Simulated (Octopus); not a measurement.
# BH2SCl (SMILES SBCl), step by step, part 4 of 4

Octopus 16.4. The steps go on from the part before.

**5. Energy and gradient at PZ81 LDA (scalar, in the pseudopotentials, pseudodojo_pbesol potentials, box margin 4.50002 angstrom, extra states 0, grid spacing 0.132982 angstrom, mix field default) (run 9)**

Command:

```console
OMP_NUM_THREADS=1 octopus > gs.log
```

Log:

```text
Version                : 16.4
************************** Calculation Mode **************************
Input: [CalculationMode = gs]
Input: [SpinComponents = unpolarized]
******************************* Space ********************************
Octopus will run in 3 dimension(s).
Octopus will treat the system as periodic in 0 dimension(s).
Input: [AllElectronType = no]
Input: [PseudopotentialSet = pseudodojo_pbesol]
Reading Coordinates from Coordinates block
****************************** Species *******************************
  Species 'S'
    type             : pseudopotential
    file format      : UPF2
    valence charge   : 6.0
    atomic number    :  16
    form on file     : kleinman-bylander
    lmax             : 2
    llocal           : -1
    projectors per l : 2
    total projectors : 6
    application form : kleinman-bylander
    orbitals         :  4
    bound orbitals   :  4
  Species 'B'
    type             : pseudopotential
    file format      : UPF2
    valence charge   : 3.0
    atomic number    :   5
    form on file     : kleinman-bylander
    lmax             : 1
    llocal           : -1
    projectors per l : 2
    total projectors : 4
    application form : kleinman-bylander
    orbitals         :  4
    bound orbitals   :  4
  Species 'Cl'
    type             : pseudopotential
    file format      : UPF2
    valence charge   : 7.0
    atomic number    :  17
    form on file     : kleinman-bylander
    lmax             : 2
    llocal           : -1
    projectors per l : 2
    total projectors : 6
    application form : kleinman-bylander
    orbitals         :  4
    bound orbitals   :  4
  Species 'H'
    type             : pseudopotential
    file format      : UPF2
    valence charge   : 1.0
    atomic number    :   1
    form on file     : kleinman-bylander
    lmax             : 1
    llocal           : -1
    projectors per l : 2
    total projectors : 4
    application form : kleinman-bylander
    orbitals         :  1
    bound orbitals   :  1
***************************** Symmetries *****************************
Symmetry elements :
Symmetry group    : C1
Input: [CurvMethod = curv_affine]
Input: [DerivativesStencil = stencil_star]
Input: [SmearingFunction = semiconducting]
Input: [SymmetrizeDensity = no]
******************************* States *******************************
Total electronic charge  =       18.000
Number of states         =        9
States block-size        =        4
************************** Parallelization ***************************
Info: Octopus will run in *serial*
******************************** Grid ********************************
Simulation Box:
  Type = minimum
  Radius  [A] =   4.500
Main mesh:
  Spacing [A] = ( 0.133, 0.133, 0.133)    volume/point [A^3] =      0.00235
  # inner mesh =     305531
  # total mesh =     389615
  Grid Cutoff [eV] =  2126.353182    Grid Cutoff [Ry] =   156.284090
Input: [StatesPack = yes]
** Warning:
**   The XCFunctional that you selected does not match the one used
**   to generate the pseudopotentials.
Input: [StatesOrthogonalization = cholesky_serial]
**************************** Theory Level ****************************
Input: [TheoryLevel = kohn_sham]
Exchange-correlation:
  Exchange
    Slater exchange (LDA)
  Correlation
    Perdew & Zunger (Modified) (LDA)
****************************** Hartree *******************************
Input: [DressedOrbitals = no]
The chosen Poisson solver is 'interpolating scaling functions'
Input: [FilterPotentials = filter_TS]
Info: Pseudopotential for S
  Radii for localized parts:
    local part     =  1.2 A
    non-local part =  1.3 A
    orbitals       =  4.6 A
Info: Pseudopotential for B
  Radii for localized parts:
    local part     =  1.1 A
    non-local part =  1.0 A
    orbitals       =  5.7 A
Info: Pseudopotential for Cl
  Radii for localized parts:
    local part     =  1.2 A
    non-local part =  1.3 A
    orbitals       =  4.2 A
Info: Pseudopotential for H
  Radii for localized parts:
    local part     =  1.0 A
    non-local part =  0.8 A
    orbitals       =  4.6 A
Input: [RelativisticCorrection = non_relativistic]
Input: [DFTULevel = dft_u_none]
Input: [MagneticConstrain = 0]
****************** Approximate memory requirements *******************
Mesh
  global  :       3.0 MiB
  local   :      11.9 MiB
  total   :      14.9 MiB
States
  real    :      26.8 MiB (par_kpoints + par_states + par_domains)
  complex :      53.5 MiB (par_kpoints + par_states + par_domains)
Info: Generating external potential
      done.
Input: [InteractionTiming = timing_exact]
Info: Octopus initialization completed.
Info: Starting calculation mode.
Info: Allocating ground state wave-functions
      Block       1 contains       4 states:       1 -       4
      Block       2 contains       4 states:       5 -       8
      Block       3 contains       1 states:       9 -       9
Info: Ground-state allocation done.
**************************** Eigensolver *****************************
Input: [Eigensolver = cg]
Input: [Preconditioner = pre_filter]
Input: [PreconditionerFilterFactor = 0.5000]
Input: [SubspaceDiagonalization = standard]
Input: [MixField = potential] (what to mix during SCF cycles)
Input: [MixingScheme = broyden]
Info: Mixing uses    4 steps and restarts after   20 steps.
Input: [LCAOStart = lcao_states]
Input: [LCAOScaleFactor = 1.000]
Input: [LCAOMaximumOrbitalRadius = 10.58 A]
Info: Double-precision storage for     5 extra orbitals will be allocated.
Info: Unnormalized total charge =     17.998999
Info: Renormalized total charge =     18.000000
Info: Setting up Hamiltonian.
Info: Performing initial LCAO calculation with     14 orbitals.
Info: Getting Hamiltonian matrix elements.
Eigenvalues [eV]
 #st  Spin   Eigenvalue      Occupation
   1   --   -22.619857       2.000000
   2   --   -20.460235       2.000000
   3   --   -14.040748       2.000000
   4   --   -12.381236       2.000000
   5   --   -11.200750       2.000000
   6   --   -10.035951       2.000000
   7   --    -9.935485       2.000000
   8   --    -8.795483       2.000000
   9   --    -8.365326       2.000000
Info: Ground-state restart information will be written to 'restart/gs'.
Info: SCF using real wavefunctions.
Info: Starting SCF iteration.
*********************** SCF CYCLE ITER #    1 ************************
 etot  = -8.94284057E+02 abs_ev   =  7.45E+00 rel_ev   =  3.06E-02
 ediff =        3.29E+01 abs_dens =  2.06E+00 rel_dens =  1.15E-01
Converged eigenvectors: 0
#  State  Eigenvalue [eV]  Occupation    Error
      1      -22.840306    2.000000   ( 5.4E-02)
      2      -20.890322    2.000000   ( 7.6E-02)
      3      -14.727696    2.000000   ( 9.5E-02)
      4      -13.282041    2.000000   ( 9.3E-02)
      5      -11.713455    2.000000   ( 6.1E-02)
      6      -10.313682    2.000000   ( 7.2E-02)
      7      -10.267530    2.000000   ( 3.5E-02)
      8       -9.007945    2.000000   ( 4.1E-02)
      9       -8.517659    2.000000   ( 3.0E-02)
                                                                     ^
*********************** SCF CYCLE ITER #    2 ************************
 etot  = -8.87989304E+02 abs_ev   =  1.10E+01 rel_ev   =  4.76E-02
 ediff =        2.31E-01 abs_dens =  2.87E-01 rel_dens =  1.59E-02
Converged eigenvectors: 0
#  State  Eigenvalue [eV]  Occupation    Error
      1      -22.248058    2.000000   ( 8.1E-03)
      2      -20.227716    2.000000   ( 1.3E-02)
      3      -13.896135    2.000000   ( 2.2E-02)
      4      -12.490419    2.000000   ( 1.7E-02)
      5      -11.073717    2.000000   ( 1.0E-02)
      6       -9.817653    2.000000   ( 1.2E-02)
      7       -9.772159    2.000000   ( 6.0E-03)
      8       -8.453435    2.000000   ( 6.5E-03)
      9       -8.060800    2.000000   ( 4.2E-03)
                                                                     ^
[eigenvalue tables of the cycles between left out]
*********************** SCF CYCLE ITER #    3 ************************
 etot  = -8.46907573E+02 abs_ev   =  2.32E+01 rel_ev   =  1.11E-01
 ediff =        1.51E+00 abs_dens =  7.64E-01 rel_dens =  4.24E-02
*********************** SCF CYCLE ITER #    4 ************************
 etot  = -8.59047559E+02 abs_ev   =  7.00E+00 rel_ev   =  3.24E-02
 ediff =        4.46E-01 abs_dens =  2.53E-01 rel_dens =  1.41E-02
*********************** SCF CYCLE ITER #    5 ************************
 etot  = -8.58904599E+02 abs_ev   =  9.94E-01 rel_ev   =  4.62E-03
 ediff =        5.25E-03 abs_dens =  1.84E-01 rel_dens =  1.02E-02
*********************** SCF CYCLE ITER #    6 ************************
 etot  = -8.57117630E+02 abs_ev   =  8.32E-01 rel_ev   =  3.89E-03
 ediff =        6.57E-02 abs_dens =  7.17E-02 rel_dens =  3.98E-03
*********************** SCF CYCLE ITER #    7 ************************
 etot  = -8.56852722E+02 abs_ev   =  1.07E-01 rel_ev   =  4.99E-04
 ediff =        9.74E-03 abs_dens =  2.25E-02 rel_dens =  1.25E-03
*********************** SCF CYCLE ITER #    8 ************************
 etot  = -8.57000011E+02 abs_ev   =  4.67E-02 rel_ev   =  2.18E-04
 ediff =        5.41E-03 abs_dens =  8.05E-03 rel_dens =  4.47E-04
*********************** SCF CYCLE ITER #    9 ************************
 etot  = -8.56990745E+02 abs_ev   =  3.56E-03 rel_ev   =  1.66E-05
 ediff =        3.41E-04 abs_dens =  1.56E-03 rel_dens =  8.68E-05
*********************** SCF CYCLE ITER #   10 ************************
 etot  = -8.56991091E+02 abs_ev   =  5.62E-03 rel_ev   =  2.63E-05
 ediff =        1.27E-05 abs_dens =  5.89E-04 rel_dens =  3.27E-05
*********************** SCF CYCLE ITER #   11 ************************
 etot  = -8.56992732E+02 abs_ev   =  9.80E-05 rel_ev   =  4.58E-07
 ediff =        6.03E-05 abs_dens =  4.00E-04 rel_dens =  2.22E-05
*********************** SCF CYCLE ITER #   12 ************************
 etot  = -8.56985696E+02 abs_ev   =  2.08E-03 rel_ev   =  9.72E-06
 ediff =        2.59E-04 abs_dens =  2.95E-04 rel_dens =  1.64E-05
*********************** SCF CYCLE ITER #   13 ************************
 etot  = -8.56986174E+02 abs_ev   =  1.22E-04 rel_ev   =  5.72E-07
 ediff =        1.76E-05 abs_dens =  5.53E-05 rel_dens =  3.07E-06
*********************** SCF CYCLE ITER #   14 ************************
 etot  = -8.56985687E+02 abs_ev   =  3.74E-04 rel_ev   =  1.75E-06
 ediff =        1.79E-05 abs_dens =  4.69E-05 rel_dens =  2.61E-06
*********************** SCF CYCLE ITER #   15 ************************
 etot  = -8.56985147E+02 abs_ev   =  2.26E-04 rel_ev   =  1.06E-06
 ediff =        1.98E-05 abs_dens =  2.96E-05 rel_dens =  1.64E-06
*********************** SCF CYCLE ITER #   16 ************************
 etot  = -8.56985075E+02 abs_ev   =  1.09E-04 rel_ev   =  5.09E-07
 ediff =        2.65E-06 abs_dens =  1.25E-05 rel_dens =  6.96E-07
Converged eigenvectors: 0
#  State  Eigenvalue [eV]  Occupation    Error
      1      -21.342860    2.000000   ( 3.6E-07)
      2      -19.083995    2.000000   ( 2.4E-06)
      3      -12.718823    2.000000   ( 3.0E-07)
      4      -11.203670    2.000000   ( 2.4E-07)
      5       -9.973134    2.000000   ( 3.8E-07)
      6       -9.028116    2.000000   ( 4.3E-07)
      7       -8.884236    2.000000   ( 2.6E-07)
      8       -7.473100    2.000000   ( 4.7E-07)
      9       -7.275143    2.000000   ( 1.7E-06)
                                                                     ^
*********************** SCF CYCLE ITER #   17 ************************
 etot  = -8.56985092E+02 abs_ev   =  7.61E-06 rel_ev   =  3.56E-08
 ediff =        6.20E-07 abs_dens =  6.87E-06 rel_dens =  3.82E-07
Converged eigenvectors: 0
#  State  Eigenvalue [eV]  Occupation    Error
      1      -21.342867    2.000000   ( 2.5E-07)
      2      -19.083985    2.000000   ( 1.5E-06)
      3      -12.718826    2.000000   ( 4.6E-07)
      4      -11.203670    2.000000   ( 3.2E-07)
      5       -9.973137    2.000000   ( 3.5E-07)
      6       -9.028121    2.000000   ( 2.0E-07)
      7       -8.884234    2.000000   ( 3.0E-07)
      8       -7.473105    2.000000   ( 2.8E-07)
      9       -7.275136    2.000000   ( 1.1E-06)
                                                                     ^
Info: SCF converged in   17 iterations
** Warning:
**   Some of the states are not fully converged!
Info: Number of matrix-vector products:       2869
Octopus emitted 2 warnings.
```

Wall time 68 s (1 thread of Intel Xeon Platinum 8259CL at 2.50GHz (Skylake/Cascade Lake), shared host); peak memory 0.26 GiB.

**6. All runs side by side**

```tsv
run	level	grid spacing	extra states	partner	energy (Eh)	dipole moment (D)	HOMO energy (eV)	wall time
1	PBE (scalar, in the pseudopotentials, hscv_pbe potentials, box margin 5 angstrom, extra states 0, grid spacing 0.195 angstrom, mix field default)	0.195	0	base	-29.294218	1.45	-7.16	27 s
2	UPBE (scalar, in the pseudopotentials, hscv_pbe potentials, box margin 5 angstrom, extra states 1, grid spacing 0.195 angstrom, mix field default)	0.195	1	triplet	-29.127387	2.41	-2.76	2.5 min
3	PBE (scalar, in the pseudopotentials, hscv_pbe potentials, box margin 5 angstrom, extra states 0, grid spacing 0.172 angstrom, mix field default)	0.172	0	base	-29.280516	1.44	-7.16	56 s
4	UPBE (scalar, in the pseudopotentials, hscv_pbe potentials, box margin 5 angstrom, extra states 1, grid spacing 0.172 angstrom, mix field default)	0.172	1	triplet	-29.113522	2.42	-2.75	4.3 min
5	PZ81 LDA (scalar, in the pseudopotentials, pseudodojo_pbesol potentials, box margin 4.5 angstrom, extra states 0, grid spacing 0.221 angstrom, mix field default)	0.221	0	base	-31.496487	1.45	-7.27	14 s
6	PZ81 LDA (scalar, in the pseudopotentials, pseudodojo_pbesol potentials, box margin 4.5 angstrom, extra states 0, grid spacing 0.196 angstrom, mix field default)	0.196	0	base	-31.498160	1.45	-7.28	21 s
7	PZ81 LDA (scalar, in the pseudopotentials, pseudodojo_pbesol potentials, box margin 4.5 angstrom, extra states 0, grid spacing 0.17 angstrom, mix field default)	0.17	0	base	-31.495778	1.45	-7.28	30 s
8	PZ81 LDA (scalar, in the pseudopotentials, pseudodojo_pbesol potentials, box margin 4.5 angstrom, extra states 0, grid spacing 0.15 angstrom, mix field default)	0.15	0	base	-31.494130	1.45	-7.28	49 s
9	PZ81 LDA (scalar, in the pseudopotentials, pseudodojo_pbesol potentials, box margin 4.50002 angstrom, extra states 0, grid spacing 0.132982 angstrom, mix field default)	0.132982	0	base	-31.493623	1.45	-7.28	68 s
```

Convergence of the total energy of singlet BH2SCl with the grid spacing, against the last point:

```tsv
grid spacing	from the last (mEh)	wall time
0.221 Å	-2.864	14 s
0.196 Å	-4.537	21 s
0.17 Å	-2.154	30 s
0.15 Å	-0.506	49 s
0.132982 Å	+0.000	68 s
```

Convergence of the HOMO energy of singlet BH2SCl with the grid spacing, against the last point:

```tsv
grid spacing	from the last (eV)	wall time
0.221 Å	+0.0028	14 s
0.196 Å	-0.0004	21 s
0.17 Å	-0.0006	30 s
0.15 Å	-0.0001	49 s
0.132982 Å	+0.0000	68 s
```

**7. What came out**

The summary covers parts 1 to 4.

| quantity | value |
| --- | --- |
| run 9, PZ81 LDA: total energy | -31.49362 Eh |
| run 9, PZ81 LDA: dipole moment | 1.45 D |
| run 9, PZ81 LDA: HOMO energy | -7.28 eV |
| run 9, PZ81 LDA: largest force on an atom | 0.446 eV/Å |

**Reading.** For the total energy of singlet BH2SCl to stay within 2 mEh of the last point, 0.15 Å is the first point of the series from which all later ones do (49 s against 68 s). For the HOMO energy of singlet BH2SCl to stay within 0.001 eV of the last point, 0.196 Å is the first point of the series from which all later ones do (21 s against 68 s). Over runs 1, 3, 5, 6, 7, 8, 9 the dipole moment (its size) runs from 1.44 D (PBE) to 1.45 D (PZ81 LDA). Totals of different functionals can't be ranked against each other. All runs together took 11 min, the longest 4.3 min.
